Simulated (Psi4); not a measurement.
# BHF2 (SMILES FBF) at HF/def2-TZVPP

Aim: the vertical singlet–triplet gap of BHF2 at HF/def2-TZVPP, from 2 runs. 

The calculation is run with Psi4 1.11.

## Step 1: Starting point

BHF2 has 4 atoms, charge 0, and is taken as a singlet. SMILES: `FBF`. Geometry: relaxed at PBE0-D4/def2-TZVP.

Bond lengths: F1–B2 1.313 Å, B2–F3 1.313 Å, B2–H4 1.191 Å. Angles: F1–B2–F3 118.1°, F1–B2–H4 121.0°, F3–B2–H4 121.0°.

## Step 2: The energy at HF/def2-TZVPP

File input.dat:

```
memory 1600 MB

molecule geom {
  0 1
  F      1.154300     0.456900    -0.361900
  B     -0.001900    -0.031000     0.025200
  F     -1.095400     0.528700    -0.438900
  H     -0.057000    -0.954600     0.775600
  symmetry c1
  no_reorient
  no_com
}

set {
  puream        true
  e_convergence 1e-09
  d_convergence 1e-08
  scf_type      pk
}

e_tot, wfn = energy("scf/def2-TZVPP", return_wfn=True)
```

On the command line:

```bash
$ psi4 -i input.dat -o output.dat -n 1
```

output.dat:

```text
[...]
  Running in c1 symmetry.
[...]
  Nuclear repulsion =   61.888554759542060
[...]
  Multiplicity = 1
[...]
  Nalpha       = 12
  Nbeta        = 12
[...]
    Number of basis functions: 107
[...]
   @RHF iter   1:  -224.32044943575082   -9.04759e-01   3.59057e-03 DIIS/ADIIS
[...]
   @RHF iter  10:  -224.36609997573302   -2.47269e-12   5.33318e-09 DIIS
[...]
    Orbital Energies [Eh]
    ---------------------
    Doubly Occupied:
       1A    -26.320416     2A    -26.320375     3A     -7.719636
       4A     -1.653361     5A     -1.621664     6A     -0.830794
       7A     -0.768878     8A     -0.749681     9A     -0.720018
      10A     -0.666327    11A     -0.659728    12A     -0.559724
[...]
  @RHF Final Energy:  -224.36609997573302
   => Energetics <=
    Nuclear Repulsion Energy =             61.8885547595420604
    One-Electron Energy =                -435.3281045480929947
    Two-Electron Energy =                 149.0734498128179268
    Total Energy =                       -224.3660999757330217
[...]
 Multipole Moments:
 ------------------------------------------------------------------------------------
     Multipole            Electronic (a.u.)      Nuclear  (a.u.)        Total (a.u.)
 ------------------------------------------------------------------------------------
 L = 1.  Multiply by 2.5417464519 to convert [e a0] to [Debye]
 Dipole X            :         -0.8970316            0.8760770           -0.0209546
 Dipole Y            :        -15.0125788           14.6657865           -0.3467923
 Dipole Z            :         12.1976499          -11.9158571            0.2817929
 Magnitude           :                                                    0.4473379
[...]
```

Wall time 5.4 s (1 thread of Intel Xeon Platinum 8259CL at 2.50GHz (Skylake/Cascade Lake), shared host); peak memory 0.45 GiB.

## Step 3: The triplet at the same level

File bf2h.json:

```json
{
 "schema_name": "qcschema_input",
 "schema_version": 1,
 "molecule": {
  "schema_name": "qcschema_molecule",
  "schema_version": 2,
  "symbols": ["F", "B", "F", "H"],
  "geometry": [2.18131087, 0.86341587, -0.68389188, -0.00359048, -0.05858151, 0.0476211, -2.070006, 0.9990982, -0.8294008, -0.10771439, -1.80393256, 1.46567158],
  "molecular_charge": 0,
  "molecular_multiplicity": 3,
  "fix_symmetry": "c1",
  "fix_com": true,
  "fix_orientation": true
 },
 "driver": "energy",
 "model": {
  "method": "hf",
  "basis": "def2-TZVPP"
 },
 "keywords": {
  "reference": "uhf",
  "puream": true,
  "e_convergence": 1e-09,
  "d_convergence": 1e-08,
  "scf_type": "pk",
  "maxiter": 100,
  "scf_properties": ["QUADRUPOLE", "LOWDIN_CHARGES", "MULLIKEN_CHARGES"]
 }
}
```

On the command line:

```bash
$ psi4 --qcschema bf2h.json -n 1 --memory 1600MB
```

stdout, cut to the lines that bear on the results:

```text
[...]
  Running in c1 symmetry.
[...]
  Nuclear repulsion =   61.888554693034997
[...]
  Multiplicity = 3
[...]
  Nalpha       = 13
  Nbeta        = 11
[...]
    Number of basis functions: 107
[...]
   @UHF iter   1:  -224.00204217572207   -5.86351e-01   3.57351e-03 ADIIS/DIIS
[...]
   @UHF iter  14:  -224.06936185906000   -3.41061e-12   5.02910e-09 DIIS
[...]
   @S^2 Observed:                2.005456642E+00
[...]
  @UHF Final Energy:  -224.06936185906000
   => Energetics <=
    Nuclear Repulsion Energy =             61.8885546930349975
    One-Electron Energy =                -435.2240247379989455
    Two-Electron Energy =                 149.2661081859039314
    Total Energy =                       -224.0693618590599954
  UHF NO Occupations:
  HONO-2 :   11  A 1.9990741
  HONO-1 :   12  A 1.0000000
[...]
 Multipole Moments:
 ------------------------------------------------------------------------------------
     Multipole            Electronic (a.u.)      Nuclear  (a.u.)        Total (a.u.)
 ------------------------------------------------------------------------------------
 L = 1.  Multiply by 2.5417464519 to convert [e a0] to [Debye]
 Dipole X            :         -0.9326579            0.8760770           -0.0565808
 Dipole Y            :        -15.6103870           14.6657865           -0.9446005
 Dipole Z            :         12.6832638          -11.9158570            0.7674067
 Magnitude           :                                                    1.2183532
 L = 2.  Multiply by 1.3450342976 to convert [e a0^2] to [Debye ang]
 Quadrupole XX       :        -95.6877322           81.3990444          -14.2886877
 Quadrupole XY       :          1.6131267           -1.4674864            0.1456402
[...]
  Mulliken Charges: (a.u.)
   Center  Symbol    Alpha    Beta     Spin     Total
       1     F     4.69073  4.61427  0.07646 -0.30500
       2     B     2.94256  1.75268  1.18987  0.30476
       3     F     4.69069  4.61424  0.07645 -0.30492
       4     H     0.67603  0.01881  0.65721  0.30516
   Total alpha = 13.00000, Total beta = 11.00000, Total charge =  0.00000
  Lowdin Charges: (a.u.)
   Center  Symbol    Alpha    Beta     Spin     Total
       1     F     4.41580  4.29144  0.12436  0.29275
       2     B     3.50603  2.34573  1.16030 -0.85176
[...]
```

The result, in JSON:

```text
{
 "driver": "energy",
 "model": {
  "method": "hf",
  "basis": "def2-TZVPP"
 },
 "success": true,
 "return_result": -224.06936185906,
 "properties": {
  "calcinfo_nbasis": 107,
  "calcinfo_nmo": 107,
  "calcinfo_nalpha": 13,
  "calcinfo_nbeta": 11,
  "calcinfo_natom": 4,
  "nuclear_repulsion_energy": 61.888554693035,
  "return_energy": -224.06936185906,
  "scf_one_electron_energy": -435.22402473799895,
  "scf_two_electron_energy": 149.26610818590393,
  "scf_dipole_moment": [-0.056580823851779094, -0.9446004861697901, 0.7674067210377604],
  "scf_total_energy": -224.06936185906,
  "scf_iterations": 14
 }
}
```

It took 6.9 s on 1 thread of Intel Xeon Platinum 8259CL at 2.50GHz (Skylake/Cascade Lake), shared host; peak memory 0.45 GiB.

## Step 4: Summary of results

At HF/def2-TZVPP:

```
                                        quantity          value
                           singlet: total energy  -224.36610 Eh
                          singlet: dipole moment         1.14 D
                            singlet: HOMO energy      -15.23 eV
                            singlet: LUMO energy        2.88 eV
                          singlet: HOMO–LUMO gap       18.12 eV
                           triplet: total energy  -224.06936 Eh
                          triplet: dipole moment         3.10 D
     triplet: HOMO energy (highest over α and β)       -6.86 eV
      triplet: LUMO energy (lowest over α and β)       -3.72 eV
                                   triplet: ⟨S²⟩          2.005
vertical energy of the triplet above the singlet       8.075 eV
```

What this shows: At this shape the triplet lies 8.07 eV (186 kcal/mol) above the singlet.
